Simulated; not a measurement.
# How the polycrystal shear modulus of rock-salt KF moves with the method

No measured value is used here.

```tsv
level (code)	value (GPa)	cell (Å³/atom)
LDA	21.1	17.20
PBE	16.6	19.91
PBEsol	18.1	18.68
r²SCAN	18.1	18.81
HSE06	17.8	19.35
```

Each level is taken at its own relaxed cell. Cutoffs differ between the levels. The program's density-functional and Hartree–Fock values are scalar-relativistic unless marked +SOC, with PAW data made under PBE.

The program is an electronic-structure code.
